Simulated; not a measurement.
# Molecular dynamics of BH4NO

Input file:

```yaml
crystal:
  periodic: [false, false, false]
  atoms:
    - { symbol: B, position_ang: [0.031687, -0.018858, 0.01088] }
    - { symbol: O, position_ang: [-0.008584, 0.077095, 1.3875] }
    - { symbol: H, position_ang: [-0.943523, 0.443328, 1.697049] }
    - { symbol: H, position_ang: [1.094306, -0.190567, -0.414992] }
    - { symbol: "N", position_ang: [-1.152336, 0.004594, -0.849163] }
    - { symbol: H, position_ang: [-2.077878, 0.311673, -0.529455] }
    - { symbol: H, position_ang: [-1.177293, -0.185395, -1.8782] }
basis:
  gaussian: { orbitals: STO-3G }
hamiltonian:
  xc: pbe
  dispersion: d4
md:
  timestep: 1.0
  n_steps: 150
  ensemble: nve_milne
  temperature: 500.0
  initial_velocities: maxwell_boltzmann
  seed: 825680
  masses: [{ species: H, mass: 10.0 }]
```

Run as:

```bash
$ dft run input.yaml --threads 1 --pin off --max-ram 2048MiB --backend cpu --events-out ev --progress --plain --runs-dir out
```

It goes on from the last frame of an earlier run, with new velocities.

Output, in part (one step line in 2, the closing report, with atoms numbered from 0):

```
md step     0: t =     0.00 fs  T =   500.0 K  F+E_penalty+E_count = -4218.35822876 eV  E_kin = 0.323150 eV  conserved = -4218.03507877 eV  (20 SCF iters)
md step     2: t =     2.00 fs  T =   482.7 K  F+E_penalty+E_count = -4218.34714251 eV  E_kin = 0.311990 eV  conserved = -4218.03515299 eV  (26 SCF iters)
md step     4: t =     4.00 fs  T =   416.9 K  F+E_penalty+E_count = -4218.30463077 eV  E_kin = 0.269467 eV  conserved = -4218.03516377 eV  (26 SCF iters)
md step     6: t =     6.00 fs  T =   318.1 K  F+E_penalty+E_count = -4218.24081909 eV  E_kin = 0.205618 eV  conserved = -4218.03520133 eV  (26 SCF iters)
md step     8: t =     8.00 fs  T =   270.8 K  F+E_penalty+E_count = -4218.21018130 eV  E_kin = 0.175000 eV  conserved = -4218.03518168 eV  (27 SCF iters)
md step    10: t =    10.00 fs  T =   314.1 K  F+E_penalty+E_count = -4218.23818182 eV  E_kin = 0.202993 eV  conserved = -4218.03518850 eV  (26 SCF iters)
md step    12: t =    12.00 fs  T =   368.2 K  F+E_penalty+E_count = -4218.27312352 eV  E_kin = 0.237986 eV  conserved = -4218.03513710 eV  (26 SCF iters)
md step    14: t =    14.00 fs  T =   344.9 K  F+E_penalty+E_count = -4218.25810366 eV  E_kin = 0.222912 eV  conserved = -4218.03519128 eV  (26 SCF iters)
md step    16: t =    16.00 fs  T =   271.6 K  F+E_penalty+E_count = -4218.21069782 eV  E_kin = 0.175511 eV  conserved = -4218.03518668 eV  (26 SCF iters)
md step    18: t =    18.00 fs  T =   249.0 K  F+E_penalty+E_count = -4218.19612060 eV  E_kin = 0.160955 eV  conserved = -4218.03516609 eV  (26 SCF iters)
md step    20: t =    20.00 fs  T =   324.9 K  F+E_penalty+E_count = -4218.24515705 eV  E_kin = 0.209981 eV  conserved = -4218.03517567 eV  (26 SCF iters)
md step    22: t =    22.00 fs  T =   438.9 K  F+E_penalty+E_count = -4218.31882287 eV  E_kin = 0.283663 eV  conserved = -4218.03515959 eV  (26 SCF iters)
md step    24: t =    24.00 fs  T =   485.4 K  F+E_penalty+E_count = -4218.34888102 eV  E_kin = 0.313687 eV  conserved = -4218.03519438 eV  (26 SCF iters)
md step    26: t =    26.00 fs  T =   424.9 K  F+E_penalty+E_count = -4218.30977594 eV  E_kin = 0.274614 eV  conserved = -4218.03516215 eV  (26 SCF iters)
md step    28: t =    28.00 fs  T =   334.6 K  F+E_penalty+E_count = -4218.25145240 eV  E_kin = 0.216268 eV  conserved = -4218.03518416 eV  (26 SCF iters)
md step    30: t =    30.00 fs  T =   320.9 K  F+E_penalty+E_count = -4218.24259160 eV  E_kin = 0.207421 eV  conserved = -4218.03517082 eV  (27 SCF iters)
md step    32: t =    32.00 fs  T =   381.7 K  F+E_penalty+E_count = -4218.28187228 eV  E_kin = 0.246682 eV  conserved = -4218.03518988 eV  (26 SCF iters)
md step    34: t =    34.00 fs  T =   417.7 K  F+E_penalty+E_count = -4218.30514741 eV  E_kin = 0.269955 eV  conserved = -4218.03519260 eV  (26 SCF iters)
md step    36: t =    36.00 fs  T =   368.1 K  F+E_penalty+E_count = -4218.27305766 eV  E_kin = 0.237921 eV  conserved = -4218.03513645 eV  (26 SCF iters)
md step    38: t =    38.00 fs  T =   277.6 K  F+E_penalty+E_count = -4218.21462808 eV  E_kin = 0.179436 eV  conserved = -4218.03519203 eV  (26 SCF iters)
md step    40: t =    40.00 fs  T =   240.6 K  F+E_penalty+E_count = -4218.19065426 eV  E_kin = 0.155476 eV  conserved = -4218.03517845 eV  (26 SCF iters)
md step    42: t =    42.00 fs  T =   291.1 K  F+E_penalty+E_count = -4218.22332954 eV  E_kin = 0.188126 eV  conserved = -4218.03520386 eV  (26 SCF iters)
md step    44: t =    44.00 fs  T =   359.7 K  F+E_penalty+E_count = -4218.26761041 eV  E_kin = 0.232442 eV  conserved = -4218.03516794 eV  (26 SCF iters)
md step    46: t =    46.00 fs  T =   360.9 K  F+E_penalty+E_count = -4218.26837688 eV  E_kin = 0.233224 eV  conserved = -4218.03515308 eV  (26 SCF iters)
md step    48: t =    48.00 fs  T =   310.6 K  F+E_penalty+E_count = -4218.23591347 eV  E_kin = 0.200713 eV  conserved = -4218.03520006 eV  (26 SCF iters)
md step    50: t =    50.00 fs  T =   299.6 K  F+E_penalty+E_count = -4218.22884145 eV  E_kin = 0.193658 eV  conserved = -4218.03518378 eV  (22 SCF iters)
md step    52: t =    52.00 fs  T =   351.1 K  F+E_penalty+E_count = -4218.26214268 eV  E_kin = 0.226941 eV  conserved = -4218.03520131 eV  (26 SCF iters)
md step    54: t =    54.00 fs  T =   390.7 K  F+E_penalty+E_count = -4218.28765726 eV  E_kin = 0.252517 eV  conserved = -4218.03513977 eV  (26 SCF iters)
md step    56: t =    56.00 fs  T =   366.6 K  F+E_penalty+E_count = -4218.27208155 eV  E_kin = 0.236908 eV  conserved = -4218.03517330 eV  (26 SCF iters)
md step    58: t =    58.00 fs  T =   319.9 K  F+E_penalty+E_count = -4218.24195215 eV  E_kin = 0.206763 eV  conserved = -4218.03518892 eV  (26 SCF iters)
md step    60: t =    60.00 fs  T =   322.0 K  F+E_penalty+E_count = -4218.24328662 eV  E_kin = 0.208094 eV  conserved = -4218.03519225 eV  (26 SCF iters)
md step    62: t =    62.00 fs  T =   374.3 K  F+E_penalty+E_count = -4218.27707681 eV  E_kin = 0.241897 eV  conserved = -4218.03517967 eV  (26 SCF iters)
md step    64: t =    64.00 fs  T =   403.2 K  F+E_penalty+E_count = -4218.29571948 eV  E_kin = 0.260584 eV  conserved = -4218.03513581 eV  (26 SCF iters)
md step    66: t =    66.00 fs  T =   370.3 K  F+E_penalty+E_count = -4218.27451990 eV  E_kin = 0.239302 eV  conserved = -4218.03521795 eV  (26 SCF iters)
md step    68: t =    68.00 fs  T =   341.8 K  F+E_penalty+E_count = -4218.25609715 eV  E_kin = 0.220912 eV  conserved = -4218.03518542 eV  (27 SCF iters)
md step    70: t =    70.00 fs  T =   399.0 K  F+E_penalty+E_count = -4218.29309425 eV  E_kin = 0.257901 eV  conserved = -4218.03519292 eV  (27 SCF iters)
md step    72: t =    72.00 fs  T =   514.6 K  F+E_penalty+E_count = -4218.36772117 eV  E_kin = 0.332560 eV  conserved = -4218.03516158 eV  (26 SCF iters)
md step    74: t =    74.00 fs  T =   578.9 K  F+E_penalty+E_count = -4218.40928837 eV  E_kin = 0.374135 eV  conserved = -4218.03515319 eV  (26 SCF iters)
md step    76: t =    76.00 fs  T =   537.7 K  F+E_penalty+E_count = -4218.38269116 eV  E_kin = 0.347485 eV  conserved = -4218.03520622 eV  (26 SCF iters)
md step    78: t =    78.00 fs  T =   455.8 K  F+E_penalty+E_count = -4218.32973832 eV  E_kin = 0.294572 eV  conserved = -4218.03516624 eV  (26 SCF iters)
md step    80: t =    80.00 fs  T =   442.2 K  F+E_penalty+E_count = -4218.32100593 eV  E_kin = 0.285820 eV  conserved = -4218.03518641 eV  (26 SCF iters)
md step    82: t =    82.00 fs  T =   513.0 K  F+E_penalty+E_count = -4218.36674341 eV  E_kin = 0.331583 eV  conserved = -4218.03516017 eV  (25 SCF iters)
md step    84: t =    84.00 fs  T =   556.5 K  F+E_penalty+E_count = -4218.39484903 eV  E_kin = 0.359651 eV  conserved = -4218.03519852 eV  (21 SCF iters)
md step    86: t =    86.00 fs  T =   481.2 K  F+E_penalty+E_count = -4218.34616789 eV  E_kin = 0.310978 eV  conserved = -4218.03519029 eV  (26 SCF iters)
md step    88: t =    88.00 fs  T =   361.0 K  F+E_penalty+E_count = -4218.26848546 eV  E_kin = 0.233303 eV  conserved = -4218.03518226 eV  (26 SCF iters)
md step    90: t =    90.00 fs  T =   344.7 K  F+E_penalty+E_count = -4218.25797341 eV  E_kin = 0.222767 eV  conserved = -4218.03520617 eV  (27 SCF iters)
md step    92: t =    92.00 fs  T =   439.1 K  F+E_penalty+E_count = -4218.31893977 eV  E_kin = 0.283775 eV  conserved = -4218.03516513 eV  (26 SCF iters)
md step    94: t =    94.00 fs  T =   512.4 K  F+E_penalty+E_count = -4218.36636025 eV  E_kin = 0.331152 eV  conserved = -4218.03520815 eV  (26 SCF iters)
md step    96: t =    96.00 fs  T =   484.7 K  F+E_penalty+E_count = -4218.34844537 eV  E_kin = 0.313287 eV  conserved = -4218.03515841 eV  (26 SCF iters)
md step    98: t =    98.00 fs  T =   401.2 K  F+E_penalty+E_count = -4218.29448072 eV  E_kin = 0.259313 eV  conserved = -4218.03516807 eV  (26 SCF iters)
md step   100: t =   100.00 fs  T =   357.0 K  F+E_penalty+E_count = -4218.26588690 eV  E_kin = 0.230706 eV  conserved = -4218.03518068 eV  (26 SCF iters)
md step   102: t =   102.00 fs  T =   391.8 K  F+E_penalty+E_count = -4218.28838077 eV  E_kin = 0.253193 eV  conserved = -4218.03518802 eV  (26 SCF iters)
md step   104: t =   104.00 fs  T =   442.8 K  F+E_penalty+E_count = -4218.32135315 eV  E_kin = 0.286163 eV  conserved = -4218.03519059 eV  (26 SCF iters)
md step   106: t =   106.00 fs  T =   419.2 K  F+E_penalty+E_count = -4218.30605333 eV  E_kin = 0.270919 eV  conserved = -4218.03513437 eV  (26 SCF iters)
md step   108: t =   108.00 fs  T =   323.1 K  F+E_penalty+E_count = -4218.24401975 eV  E_kin = 0.208836 eV  conserved = -4218.03518398 eV  (26 SCF iters)
md step   110: t =   110.00 fs  T =   245.3 K  F+E_penalty+E_count = -4218.19374447 eV  E_kin = 0.158562 eV  conserved = -4218.03518237 eV  (26 SCF iters)
md step   112: t =   112.00 fs  T =   233.4 K  F+E_penalty+E_count = -4218.18604303 eV  E_kin = 0.150846 eV  conserved = -4218.03519737 eV  (26 SCF iters)
md step   114: t =   114.00 fs  T =   241.3 K  F+E_penalty+E_count = -4218.19113109 eV  E_kin = 0.155974 eV  conserved = -4218.03515703 eV  (26 SCF iters)
md step   116: t =   116.00 fs  T =   224.8 K  F+E_penalty+E_count = -4218.18043512 eV  E_kin = 0.145289 eV  conserved = -4218.03514614 eV  (26 SCF iters)
md step   118: t =   118.00 fs  T =   205.0 K  F+E_penalty+E_count = -4218.16767347 eV  E_kin = 0.132479 eV  conserved = -4218.03519450 eV  (21 SCF iters)
md step   120: t =   120.00 fs  T =   216.9 K  F+E_penalty+E_count = -4218.17537650 eV  E_kin = 0.140209 eV  conserved = -4218.03516731 eV  (27 SCF iters)
md step   122: t =   122.00 fs  T =   251.6 K  F+E_penalty+E_count = -4218.19777492 eV  E_kin = 0.162585 eV  conserved = -4218.03519023 eV  (26 SCF iters)
md step   124: t =   124.00 fs  T =   273.4 K  F+E_penalty+E_count = -4218.21185882 eV  E_kin = 0.176711 eV  conserved = -4218.03514822 eV  (26 SCF iters)
md step   126: t =   126.00 fs  T =   264.4 K  F+E_penalty+E_count = -4218.20604140 eV  E_kin = 0.170859 eV  conserved = -4218.03518217 eV  (26 SCF iters)
md step   128: t =   128.00 fs  T =   244.9 K  F+E_penalty+E_count = -4218.19351968 eV  E_kin = 0.158306 eV  conserved = -4218.03521354 eV  (26 SCF iters)
md step   130: t =   130.00 fs  T =   271.8 K  F+E_penalty+E_count = -4218.21084434 eV  E_kin = 0.175655 eV  conserved = -4218.03518975 eV  (26 SCF iters)
md step   132: t =   132.00 fs  T =   366.8 K  F+E_penalty+E_count = -4218.27228185 eV  E_kin = 0.237088 eV  conserved = -4218.03519363 eV  (26 SCF iters)
md step   134: t =   134.00 fs  T =   446.5 K  F+E_penalty+E_count = -4218.32374670 eV  E_kin = 0.288594 eV  conserved = -4218.03515246 eV  (26 SCF iters)
md step   136: t =   136.00 fs  T =   428.2 K  F+E_penalty+E_count = -4218.31197396 eV  E_kin = 0.276765 eV  conserved = -4218.03520943 eV  (26 SCF iters)
md step   138: t =   138.00 fs  T =   362.6 K  F+E_penalty+E_count = -4218.26952463 eV  E_kin = 0.234335 eV  conserved = -4218.03518932 eV  (25 SCF iters)
md step   140: t =   140.00 fs  T =   365.2 K  F+E_penalty+E_count = -4218.27122537 eV  E_kin = 0.236033 eV  conserved = -4218.03519202 eV  (25 SCF iters)
md step   142: t =   142.00 fs  T =   462.9 K  F+E_penalty+E_count = -4218.33432490 eV  E_kin = 0.299156 eV  conserved = -4218.03516847 eV  (26 SCF iters)
md step   144: t =   144.00 fs  T =   555.9 K  F+E_penalty+E_count = -4218.39444665 eV  E_kin = 0.359276 eV  conserved = -4218.03517035 eV  (26 SCF iters)
md step   146: t =   146.00 fs  T =   544.4 K  F+E_penalty+E_count = -4218.38702855 eV  E_kin = 0.351822 eV  conserved = -4218.03520670 eV  (25 SCF iters)
md step   148: t =   148.00 fs  T =   454.5 K  F+E_penalty+E_count = -4218.32889796 eV  E_kin = 0.293744 eV  conserved = -4218.03515432 eV  (26 SCF iters)
md step   150: t =   150.00 fs  T =   403.0 K  F+E_penalty+E_count = -4218.29565290 eV  E_kin = 0.260465 eV  conserved = -4218.03518783 eV  (23 SCF iters)
Total energy: -4218.29567139 eV, -155.0195066602 hartree
Atom 0 at     0.014634    -0.110306     0.008102 Å, force     0.687632     0.912839     2.109491 eV/Å
Atom 1 at     0.015667     0.192535     1.398677 Å, force    -0.992198    -0.514103    -1.067604 eV/Å
Atom 2 at    -1.003871     0.383212     1.563953 Å, force     0.723342    -0.012118     0.291863 eV/Å
Atom 3 at     1.047788    -0.329143    -0.474130 Å, force     0.402851    -0.208141    -0.302343 eV/Å
Atom 4 at    -1.115146     0.049993    -0.782733 Å, force    -3.052448     0.090314    -1.743250 eV/Å
Atom 5 at    -2.173095     0.167865    -0.468952 Å, force     2.441948    -0.136072    -0.525238 eV/Å
Atom 6 at    -1.047665     0.007677    -1.854398 Å, force    -0.211127    -0.132719     1.237080 eV/Å
Dipole moment:    -0.574892     0.048526    -0.185871 e Å
```

The run went to its last step. The conserved energy stayed within 0.032 meV per atom of its start (net change -0.016 meV per atom), so the integration is sound. A run of 0.15 ps of so small a system gives no equilibrium averages. Limits of this set-up: minimal basis.

The same pairs are bonded in the first frame and the last. Pairs count as bonded within 1.25 times the sum of covalent radii (0.12 Å more for H–H).

Last frame:

```xyz
7
Properties=species:S:1:pos:R:3
B 0.015 -0.110 0.008
O 0.016 0.193 1.399
H -1.004 0.383 1.564
H 1.048 -0.329 -0.474
N -1.115 0.050 -0.783
H -2.173 0.168 -0.469
H -1.048 0.008 -1.854
```

Time of the run: 110 s on 1 thread of Arm Neoverse V1 (shared host), peak memory 0.075 GiB.
